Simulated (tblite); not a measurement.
C₄H₈NO (doublet state).
Z-matrix (Å and degrees, GFN2-xTB geometry), rows numbered from 1:
```
C 
C   1  1.4829
C   2  1.4859  1  120.75
N   2  1.3677  1  120.83  3  -179.80
C   4  1.3651  2  128.77  1    -0.15
O   5  1.2163  4  126.74  2    -0.06
H   1  1.0868  2  110.02  3    -0.33
H   1  1.0913  2  111.10  3  -121.44
H   1  1.0914  2  111.08  3   120.75
H   3  1.0931  2  110.83  1   -59.09
H   3  1.0931  2  110.86  1    59.34
H   3  1.0883  2  111.58  1  -179.87
H   4  1.0122  2  115.13  1   179.95
H   5  1.1040  4  110.63  2   179.94
```

Computed values, GFN2-xTB/tblite, gas phase, harmonic and unscaled. Errors from tens to a few hundred cm⁻¹ against measured bands are possible. One conformer, not necessarily the lowest. Open shells enter through the occupations alone, without spin polarisation, and single modes of such species can be off by tens of per cent.

Harmonic wavenumbers (cm⁻¹): 42.4, 52.6, 74.3, 208.2, 215.3, 347.6, 362.9, 367.8, 633.0, 745.3, 829.3, 838.1, 975.9, 993.4, 1012.3, 1031.8, 1137.2, 1261.0, 1331.6, 1390.1, 1401.0, 1409.5, 1435.5, 1444.6, 1463.0, 1474.6, 1491.1, 1707.6, 2782.2, 2933.7, 2962.3, 2966.2, 2994.1, 3026.4, 3045.7, 3395.8.

A = 7189, B = 2520, C = 1909 MHz; mass 86.061 u (most abundant isotopes); point group Cs, symmetry number 1; spin multiplicity 2.

What is the zero-point energy?

½Σν̃ = 24892 cm⁻¹ = 71.17 kcal/mol.

Give the ideal-gas entropy at 298.15 K and 1 bar in the rigid-rotor, harmonic-oscillator model (classical rotation).

Translation 39.30, rotation 26.63, vibration 22.95, spin (R ln 2) 1.38: S = 90.3 cal/(mol K).

And Cp and H(298.15 K) − H(0)?

Cp = 27.92 cal/(mol K), of which vibrations give 19.97 (their classical limit is 36 R = 71.5); H(298.15 K) − H(0) = 5.65 kcal/mol without the zero-point energy, 3.28 from vibrations.

Which modes carry the vibrational entropy at 298.15 K?

42.4 cm⁻¹: 5.14; 52.6 cm⁻¹: 4.72; 74.3 cm⁻¹: 4.04; 208.2 cm⁻¹: 2.06; 215.3 cm⁻¹: 2.00; 347.6 cm⁻¹: 1.18 cal/(mol K); the other 30 give 3.82 together.

What must be added to the electronic energy to get the Gibbs energy at 298.15 K and 1 bar?

ZPE + [H(298.15 K) − H(0)] − T·S = 71.17 + 5.65 − 26.91 = 49.91 kcal/mol.

Blend soft modes into free rotors: weight 1/[1 + (100 cm⁻¹/ν̃)⁴] for the oscillator and the rest for a rotor with moment μB/(μ + B), μ = h/(8π²ν), B = 10⁻⁴⁴ kg m². What vibrational entropy results?

19.76 cal/(mol K) in place of 22.95, which changes −T·S at 298.15 K by +0.95 kcal/mol.

How do the functions run with temperature in this model?

```tsv
T (K)	S (cal/(mol K))	Cp (cal/(mol K))	H − H(0) (kcal/mol)	G − H(0) (kcal/mol)	ln q(vib)
50	57.1	13.1	0.52	-2.33	0.73
100	67.2	16.5	1.26	-5.46	1.95
373.15	97.0	32.6	7.92	-28.29	7.38
500	107.6	40.1	12.54	-41.28	9.61
750	126.2	51.2	24.04	-70.57	13.79
1000	142.0	58.7	37.84	-104.13	17.69
```

q(vib) and H(0) count from the zero-point level.

Hindered rotation and anharmonicity are outside this model. Other conformers, if any are populated, would add a mixing term that is left out.

Time and hardware: the GFN2-xTB harmonic vibrations run behind this (14 atoms in its input) needed 0.23 s of wall time on one thread of Arm Neoverse V2. The host was shared, so the time is rough.
